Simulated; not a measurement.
What does this script print? It uses an electronic-structure code, Python API.

Script `cas.py`:
```python
"""Static correlation in BFH3P: natural occupations of an active space."""

import warnings

import dft
from ase import Atoms

BASIS_SET = "def2-SVP"

warnings.simplefilter("ignore", dft.DeckWarning)

atoms = Atoms(["F", "B", "P", "H", "H", "H"], positions=[
    (1.9333, -0.7225, -0.5949),
    (0.8261, -0.0491, 0.0424),
    (-0.9772, -0.383, -0.5539),
    (1.0253, 0.706, 0.9286),
    (-1.32, 1.0274, -0.6141),
    (-1.4875, -0.5788, 0.792),
])
bfh3p = dft.Crystal.molecule_from_ase(atoms)

base = bfh3p.calculation().basis(gaussian=BASIS_SET).correlation(active_electrons=4, active_orbitals=4)
for method in ["sc_nevpt2"]:
    report = (base if method is None else base.correlation(method)).run(threads=1).report
    space = report["configurations"]
    state = space["states"][0]
    print(method or "casscf", f"total {report['free_energy_ev'] / 27.211386246:.6f} Ha, active-space state {state['energy']['hartree']:.6f} Ha, mean field {report['reference_energy_ev'] / 27.211386246:.6f} Ha")
    print("  determinants", state["n_determinants"], " natural occupations", [round(n, 3) for n in space["natural_occupations"]])
print("effectively unpaired electrons, sum of min(n, 2 - n):", round(sum(min(n, 2 - n) for n in space["natural_occupations"]), 3))
```

Running `python cas.py` prints:
```text
sc_nevpt2 total -466.812776 Ha, active-space state -466.453529 Ha, mean field -466.422508 Ha
  determinants 36  natural occupations [1.978, 1.973, 0.025, 0.024]
effectively unpaired electrons, sum of min(n, 2 - n): 0.098
```

Caveats:
- Total energies depend on the basis set; only differences at equal settings carry meaning.
- The geometry is a force-field or estimated start, not a minimum of this method, and the basis set is short of its limit. The active space starts as a window about the frontier orbitals and is then optimised, not chosen by chemistry.
- Hardware and time: 2.5 s on 1 thread of Arm Neoverse V2 (shared host), peak memory 0.18 GiB.
